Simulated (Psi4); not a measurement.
**C4H9Cl (1-chlorobutane) at HF/6-31G(d) (spherical functions)**

Aim: the vertical ionisation energy of C4H9Cl (1-chlorobutane) at HF/6-31G* (spherical functions), from 2 runs. 

Program for the calculation: Psi4 1.11.

2 further runs of the same task are left out: 2 set aside as unsound or not needed.

### 1 Starting point

The species is C4H9Cl (14 atoms), meant as a singlet with charge 0. SMILES: `CCCCCl`. The coordinates come from a PBE0-D4/def2-TZVP relaxation. This is one conformer, not always the lowest.

Bond lengths: C1–C2 1.518 Å, C2–C3 1.519 Å, C3–C4 1.510 Å, C4–Cl5 1.790 Å, C1–H6 1.094 Å, C1–H7 1.093 Å, C1–H8 1.092 Å, C2–H9 1.094 Å, C2–H10 1.096 Å, C3–H11 1.095 Å, C3–H12 1.098 Å, C4–H13 1.091 Å, C4–H14 1.089 Å. Some angles: C1–C2–C3 112.5°, C2–C3–C4 114.4°, C3–C4–Cl5 112.2°, C1–C2–H9 109.9°, C1–C2–H10 109.8°, C3–C2–H9 109.1°, C3–C2–H10 109.1°, C2–C1–H6 111.4°, C2–C1–H7 111.1°, C2–C1–H8 111.4°.

### 2 Energy and forces at HF/6-31G(d) (spherical functions)

The input, input.dat:

```
memory 1.6 GB

molecule mol {
  C
  C 1 1.518341
  C 2 1.518929 1 112.5003
  C 3 1.510467 2 114.38025 1 179.34056
  Cl 4 1.79001 3 112.24541 2 65.49201
  H 1 1.093836 2 111.35415 3 -59.6984
  H 1 1.093486 6 107.52629 2 -121.87811
  H 1 1.091992 7 107.62386 6 115.76375
  H 2 1.093771 1 109.88104 8 58.3006
  H 2 1.096401 9 106.27113 3 -117.47746
  H 3 1.09505 4 109.15638 5 -58.31224
  H 3 1.097816 11 106.45642 4 115.12496
  H 4 1.090754 3 111.57618 11 -177.41267
  H 4 1.089104 13 108.86357 3 123.59614
  units angstrom
  symmetry c1
  no_reorient
  no_com
}

set puream true
set e_convergence 1e-09
set d_convergence 1e-08
set scf_type pk

gradient("hf/6-31G*")
```

The run is started by

```bash
psi4 -n 1 input.dat output.dat
```

output.dat:

```text
[...]
  Running in c1 symmetry.
[...]
  Nuclear repulsion =  225.422271168254554
[...]
  Multiplicity = 1
[...]
  Nalpha       = 25
  Nbeta        = 25
[...]
    Number of basis functions: 92
[...]
   @RHF iter   1:  -616.09768315585984   -5.66873e-01   4.07750e-03 ADIIS/DIIS
[...]
   @RHF iter  11:  -616.19746392359968   -5.00222e-12   5.73123e-09 DIIS
[...]
    Orbital Energies [Eh]
    ---------------------
    Doubly Occupied:
       1A   -104.797623     2A    -11.287861     3A    -11.233301
       4A    -11.221567     5A    -11.214063     6A    -10.537303
       7A     -8.005797     8A     -8.002608     9A     -8.002554
      10A     -1.143178    11A     -1.064295    12A     -0.973174
      13A     -0.863095    14A     -0.796999    15A     -0.654766
      16A     -0.631233    17A     -0.605840    18A     -0.577553
      19A     -0.542293    20A     -0.511144    21A     -0.497489
      22A     -0.481668    23A     -0.473477    24A     -0.427577
      25A     -0.424774
[...]
  @RHF Final Energy:  -616.19746392359968
   => Energetics <=
    Nuclear Repulsion Energy =            225.4222711682545537
    One-Electron Energy =               -1293.2970069655830230
    Two-Electron Energy =                 451.6772718737287278
    Total Energy =                       -616.1974639235996847
[...]
 Multipole Moments:
 ------------------------------------------------------------------------------------
     Multipole            Electronic (a.u.)      Nuclear  (a.u.)        Total (a.u.)
 ------------------------------------------------------------------------------------
 L = 1.  Multiply by 2.5417464519 to convert [e a0] to [Debye]
 Dipole X            :         -5.6697748            6.3900659            0.7202911
 Dipole Y            :         -0.7532051            0.4718938           -0.2813113
 Dipole Z            :         10.9025520          -11.3749506           -0.4723985
 Magnitude           :                                                    0.9061544
[...]
  -Total Gradient:
     Atom            X                  Y                   Z
    ------   -----------------  -----------------  -----------------
       1       -0.000039950945     0.000338024516     0.010162590282
       2        0.000703504234    -0.010313239141    -0.007247945601
       3        0.000023085181     0.010974058847     0.008190094754
       4       -0.009521119557     0.003748320986    -0.009202682588
       5        0.004442223399    -0.001150614099    -0.003418530350
       6        0.003939565422    -0.002522824373    -0.001628475894
       7       -0.003976317395    -0.002455397224    -0.001574250357
       8       -0.000045513341     0.004452995191    -0.001894867378
       9       -0.005087758521     0.002322352511     0.003278552859
      10        0.004177931813     0.002411035594     0.002337168877
      11       -0.004786177392    -0.002924612337    -0.002032755462
      12        0.004622467654    -0.002717078914    -0.002096035368
[...]
```

Run time: 8.1 s. Hardware: 1 thread of Intel Xeon Platinum 8488C (Sapphire Rapids), shared host; peak memory 0.33 GiB.

### 3 The doublet cation, same level

The input, input.json:

```json
{
  "schema_name": "qcschema_input",
  "schema_version": 1,
  "molecule": {
    "schema_name": "qcschema_molecule",
    "schema_version": 2,
    "symbols": ["C", "C", "C", "C", "Cl", "H", "H", "H", "H", "H", "H", "H", "H", "H"],
    "geometry": [-2.8806985, 1.43524699, 1.83700277, -1.16992944, 0.77195312, -0.36887454, 1.04539649, -0.87588806, 0.41592872, 2.78507836, -1.6091018, -1.72494201, 4.39021173, 1.06108122, -3.04245906, -3.66569074, -0.26210501, 2.71761514, -1.84493962, 2.47043896, 3.29492647, -4.46126544, 2.61745966, 1.23493602, -0.45032174, 2.50029664, -1.2447626, -2.25954553, -0.21013755, -1.83208948, 2.14578401, 0.06916398, 1.89180482, 0.33561536, -2.63805767, 1.24948691, 1.7491305, -2.48234424, -3.27829688, 4.2566081, -2.90318625, -1.09585218],
    "molecular_charge": 1,
    "molecular_multiplicity": 2,
    "fix_symmetry": "c1"
  },
  "driver": "gradient",
  "model": {
    "method": "scf",
    "basis": "6-31G*"
  },
  "keywords": {
    "reference": "uhf",
    "puream": true,
    "e_convergence": 1e-09,
    "d_convergence": 1e-08,
    "scf_type": "pk",
    "maxiter": 200,
    "scf_properties": ["MAYER_INDICES", "DIPOLE", "LOWDIN_CHARGES"]
  }
}
```

The run is started by

```bash
psi4 --qcschema input.json -n 1 --memory 1600MB
```

stdout:

```text
[...]
  Running in c1 symmetry.
[...]
  Nuclear repulsion =  225.422265244858664
[...]
  Multiplicity = 2
[...]
  Nalpha       = 25
  Nbeta        = 24
[...]
    Number of basis functions: 92
[...]
   @UHF iter   1:  -615.68868673135830   -1.57876e-01   4.41815e-03 DIIS/ADIIS
[...]
   @UHF iter  41:  -615.83024376983428   -2.73417e-10   9.28333e-09 DIIS
[...]
   @S^2 Observed:                7.582456513E-01
[...]
    Orbital Energies [Eh]
    ---------------------
    Alpha Occupied:
       1A   -105.188514     2A    -11.527736     3A    -11.420474
       4A    -11.386003     5A    -11.345168     6A    -10.924806
       7A     -8.410766     8A     -8.387610     9A     -8.384408
      10A     -1.490552    11A     -1.273053    12A     -1.173688
      13A     -1.058950    14A     -0.974614    15A     -0.909523
      16A     -0.879472    17A     -0.833231    18A     -0.802602
      19A     -0.779801    20A     -0.749449    21A     -0.708572
      22A     -0.694446    23A     -0.653651    24A     -0.634823
      25A     -0.628517
    Alpha Virtual:
[...]
  @UHF Final Energy:  -615.83024376983428
   => Energetics <=
    Nuclear Repulsion Energy =            225.4222652448586643
    One-Electron Energy =               -1281.2040372316569119
    Two-Electron Energy =                 439.9515282169639931
    Total Energy =                       -615.8302437698342828
  UHF NO Occupations:
  HONO-2 :   23  A 1.9994775
  HONO-1 :   24  A 1.9969916
[...]
 Multipole Moments:
 ------------------------------------------------------------------------------------
     Multipole            Electronic (a.u.)      Nuclear  (a.u.)        Total (a.u.)
 ------------------------------------------------------------------------------------
 L = 1.  Multiply by 2.5417464519 to convert [e a0] to [Debye]
 Dipole X            :         11.8526722          -10.5497693            1.3029029
 Dipole Y            :          1.7302623           -2.3539118           -0.6236495
 Dipole Z            :         -8.0687307            7.3216553           -0.7470754
 Magnitude           :                                                    1.6262276
[...]
  -Total Gradient:
     Atom            X                  Y                   Z
    ------   -----------------  -----------------  -----------------
       1        0.005370929067    -0.003524531058    -0.010638847876
       2        0.005119413501     0.000475740455     0.014900821142
       3       -0.003215134337    -0.005933732829    -0.022181052655
       4        0.027136501563     0.035256593313    -0.004111975756
       5       -0.011182831957    -0.011952092204     0.006677083244
       6       -0.002204033488    -0.004642735829     0.003524739240
       7        0.003118503327     0.002531508622     0.004028503712
       8       -0.005439886441     0.004070091622    -0.000626192620
       9        0.002526876580    -0.000347830436    -0.001540044418
      10       -0.002653708198    -0.003452413099    -0.004173600542
      11        0.003563872474     0.004407427274     0.003184776060
      12       -0.006195321651    -0.004013035993     0.006198996069
[...]
```

Wall time 9.6 s (1 thread of Intel Xeon Platinum 8488C (Sapphire Rapids), shared host); peak memory 0.33 GiB.

### 4 Outcome

Level: HF/6-31G* (spherical functions).

| quantity | value |
| --- | --- |
| singlet C4H9Cl: total energy | -616.19746 Eh |
| singlet C4H9Cl: dipole moment | 2.30 D |
| singlet C4H9Cl: HOMO energy | -11.56 eV |
| singlet C4H9Cl: LUMO energy | 5.52 eV |
| singlet C4H9Cl: HOMO–LUMO gap | 17.07 eV |
| singlet C4H9Cl: largest force on an atom | 0.708 eV/Å |
| doublet cation: total energy | -615.83024 Eh |
| doublet cation: HOMO energy (highest over α and β) | -17.09 eV |
| doublet cation: LUMO energy (lowest over α and β) | -8.43 eV |
| doublet cation: ⟨S²⟩ | 0.758 |
| doublet cation: largest force on an atom | 2.298 eV/Å |
| vertical ionisation energy (to the doublet cation) | 9.993 eV |

The vertical ionisation energy comes to 9.99 eV (230 kcal/mol). The largest force (singlet C4H9Cl) is 0.71 eV/Å: the shape isn't a stationary point for this species at this level. −ε(HOMO) before ionisation, 11.56 eV, is 1.57 eV above this ionisation energy.
